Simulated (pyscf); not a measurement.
**Addition across a multiple bond or ene-type step: H₃Si–P=GaH + hydrogen (H₂) → H₃Si–PH–GaH₂**

Gas phase, singlet surface, charge 0. Bonds broken: H3–H7. Bonds formed: P1–H3, Ga6–H7. Structures and frequencies: ωB97X-D3(BJ)/def2-SVP in PySCF.

Transition state (Å):

```xyz
9

P     -0.0467    -1.0870     0.8885
Si    -1.9671    -0.3334     0.1592
H      0.4089    -0.7867    -0.9800
H     -2.8439    -1.1967    -0.6825
H     -2.8112     0.4953     1.0646
Ga     0.3152     0.8634    -0.2287
H      0.5761    -0.1172    -1.7346
H     -1.5421     0.7982    -0.8837
H      0.7969     2.3206    -0.4417
```

One imaginary mode, 1392i cm⁻¹; descent along it reached the two sides named, in the forms told below.

| bond | change | reactant side (Å) | saddle | product side |
|---|---|---|---|---|
| H3–H7 | breaks | 0.761 | 1.023 | 3.2 |
| P1–H3 | forms | 3.8 | 1.946 | 1.426 |
| Ga6–H7 | forms | 3.3 | 1.816 | 1.561 |

Electronic energies relative to the separated reactants (kcal/mol):

```tsv
level	barrier	reaction energy	reverse barrier
ωB97X-D3(BJ)/def2-TZVP	29.7	-27.6	57.3
PBE/def2-TZVP	26.0	-21.3	47.3
r²SCAN/def2-TZVP	26.5	-23.6	50.1
B3LYP-D3(BJ)/def2-TZVP	31.1	-25.7	56.8
PBE0-D3(BJ)/def2-TZVP	25.9	-25.8	51.8
M06-2X/def2-TZVP	30.7	-22.9	53.6
ωB97M-D3(BJ)/def2-TZVP	30.9	-27.1	58.0
HF/def2-TZVP	42.7	-34.0	76.7
```

With ωB97M-D3(BJ)/def2-TZVP energies and thermal terms (ideal gas, 1 atm, RRHO with modes under 100 cm⁻¹ raised to 100, one conformer, R ln 2 for chiral ones without a mode under 150 cm⁻¹), in kcal/mol:

```csv
T (K),ΔH‡,ΔG‡,ΔH,ΔG
298,30.6,39.3,-25.1,-17.7
600,29.7,48.6,-25.3,-10.0
900,29.6,58.1,-25.0,-2.4
1200,29.9,67.6,-24.3,+5.0
```

On the reactant side the descent ends in a loose complex, with H₂ more than 3 Å from the P and Ga atoms it will bind to, 1.1 kcal/mol under the separated species and 30.8 kcal/mol under the saddle at ωB97X-D3(BJ)/def2-TZVP. At the saddle there is also a short Ga–H contact that neither side keeps. This saddle turned up in a search for another step; its sides and bond changes are read from the two ends of the descent. In H₃Si–P=GaH the silyl group leans towards gallium, with one Si–H bond bridging weakly to it, which makes the Ga–Si distance short. One saddle was located; it need not be the lowest between these sides. Elements up to Kr have no core potential and no relativistic terms here.
